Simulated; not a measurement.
Input (RI-MP2/aug-cc-pVTZ):
A basis named .json is the Basis Set Exchange file of that set.

Input:
```yaml
crystal:
  periodic: [false, false, false]
  atoms:
    - {symbol: C, position_ang: [1.17547519, -0.60125259, 0.13458040]}
    - {symbol: C, position_ang: [1.06767332, 0.78449851, 0.07742256]}
    - {symbol: N, position_ang: [-0.10839064, 1.39331954, -0.05747002]}
    - {symbol: C, position_ang: [-1.17547519, 0.60125259, -0.13458040]}
    - {symbol: C, position_ang: [-1.06767332, -0.78449851, -0.07742256]}
    - {symbol: N, position_ang: [0.10839064, -1.39331954, 0.05747002]}
    - {symbol: H, position_ang: [2.14215789, -1.08023150, 0.24473484]}
    - {symbol: H, position_ang: [1.94809512, 1.41436994, 0.14184043]}
    - {symbol: H, position_ang: [-2.14215789, 1.08023150, -0.24473484]}
    - {symbol: H, position_ang: [-1.94809512, -1.41436994, -0.14184043]}
basis:
  gaussian:
    orbitals: aug-cc-pVTZ
    fitting: {mean_field: def2-universal-jkfit, correlation: aug-cc-pVTZ-RIFIT.json}
magnetization: {spin_polarized: true, initial_magnetization: 2}
correlation: {method: mp2, electrons: outside_noble_gas}
```

Output:

```
Functional definition: HF
integrals: 0.65 GiB planned
526 factors; integrals over basis functions are off by at most 8.8e-1 eV
0.82 GiB of device memory are held for the factors and their scratch space
mean field: 1.41 GiB planned
mean field evaluation 1: about -7142.2702 eV, gradient 2.5e1 eV
mean field evaluation 2: about -7145.4762 eV, gradient 1.1e1 eV
mean field evaluation 4: about -7146.2057 eV, gradient 1.5e0 eV
mean field evaluation 8: about -7146.2476 eV, gradient 2.2e-4 eV
mean field evaluation 16: about -7146.2476 eV, gradient 1.0e-4 eV
mean field evaluation 32: about -7146.2476 eV, gradient 1.7e-4 eV
mean field evaluation 64: about -7147.0738 eV, gradient 3.5e-4 eV
mean field evaluation 96: about -7147.0592 eV, gradient 2.2e0 eV
mean field evaluation 128: about -7146.4329 eV, gradient 2.6e-4 eV
mean field -7147.19313635 eV, -262.6545032192 hartree, gradient 2.3e-6 eV, S^2 2.297218; 21 other end points of the search recorded, 0 dependent functions left out
6 core orbitals not correlated
820 factors; their error is unknown
reference -7147.19313635 eV, -262.6545032192 hartree; 16, 14 occupied and 346, 348 virtual orbitals, 820 factors
second order -26.27571941 eV of doubles, -0.00000000 eV of singles
Total energy: -7173.46885576 eV, -263.6201180973 hartree
```

This state (charge 0, triplet) is run at the relaxed geometry of the species with charge 0 and multiplicity 1, and is a spin state other than that species' own.

The determinant is spin-contaminated: <S^2> is 2.30 against 2.00 for a pure state.
